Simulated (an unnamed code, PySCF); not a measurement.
Wanted: the gas-phase enthalpy of formation of C1=CCSC1 at 298 K. Reaction (SMILES): C1=CCSC1 + 4 C (CH4) + S (H2S) → C=C (C2H4) + 2 CC (C2H6) + 2 CS (CH4S); bond separation energy.

Geometries: B3LYP-D3(BJ)/def2-TZVP minima from the unnamed code, one conformer each, not searched for the lowest. Valence correlation only, unless marked. Open shells are spin-unrestricted. Spin-orbit coupling is left out. Non-relativistic. CBS(X,Y): correlation extrapolated as X^-3; Hartree-Fock from the larger set. [CCSD(T)-MP2]/basis is that difference in the basis named. Thermal terms are rigid-rotor harmonic-oscillator values from B3LYP-D3(BJ) frequencies (unnamed code or PySCF) at 298.15 K and 1 atm. 1 Eh = 627.5095 kcal/mol. PBE is always shown; the other two functionals were drawn at random. The atomisation route leaves out scalar relativity and anharmonic zero-point terms, the atoms' spin-orbit terms, and in the frozen-core level the core correlation. Atomic data: G2/97 table in ASE.

Tabulated enthalpies of formation of the partners: C (CH4) -17.8 kcal/mol, ATcT 1.112; C=C (C2H4) 12.6 kcal/mol, ATcT 1.112; CC (C2H6) -20.0 kcal/mol, ATcT 1.112; CS (CH4S) -5.5 kcal/mol, G2/97 table; S (H2S) -4.9 kcal/mol, G2/97 table. G2/97 and CRC values are older and not checked against later work.

```json
[
 {"level": "PBE/def2-TZVPD (unnamed code)", "computed ΔH of the reaction (kcal/mol)": "16.8", "ΔHf by atomisation and measured atoms (kcal/mol)": "-5.2"},
 {"level": "PBE0-D4/def2-TZVPD (unnamed code + dftd4)", "computed ΔH of the reaction (kcal/mol)": "16.8", "ΔHf by atomisation and measured atoms (kcal/mol)": "6.8"},
 {"level": "wB97M-V/def2-TZVPD (unnamed code)", "computed ΔH of the reaction (kcal/mol)": "16.2", "ΔHf by atomisation and measured atoms (kcal/mol)": "17.3"},
 {"level": "RI-MP2/CBS(cc-pV(T+d)Z,cc-pV(Q+d)Z)+[CCSD(T)-MP2]/cc-pV(T+d)Z (unnamed code)", "computed ΔH of the reaction (kcal/mol)": "17.3", "ΔHf by atomisation and measured atoms (kcal/mol)": "21.2"}
]
```

Problem. Derive ΔHf from the reaction at each level, and compare how far the levels part by the two routes.

Solution. 
The partners sum to 37.7 kcal/mol (products minus other reactants), so ΔHf = (37.7 - ΔH):
- PBE/def2-TZVPD: 20.9; errors +0.1 by the reaction, -26.0 by atomisation
- PBE0-D4/def2-TZVPD: 20.9; errors +0.1 by the reaction, -14.0 by atomisation
- wB97M-V/def2-TZVPD: 21.5; errors +0.7 by the reaction, -3.5 by atomisation
- RI-MP2/CBS(cc-pV(T+d)Z,cc-pV(Q+d)Z)+[CCSD(T)-MP2]/cc-pV(T+d)Z: 20.4; errors -0.4 by the reaction, +0.4 by atomisation
All levels span 1.1 kcal/mol by the reaction and 26.4 by atomisation; without PBE they span 1.1 and 14.4. The errors are against the measured 20.8 kcal/mol (CRC Handbook).
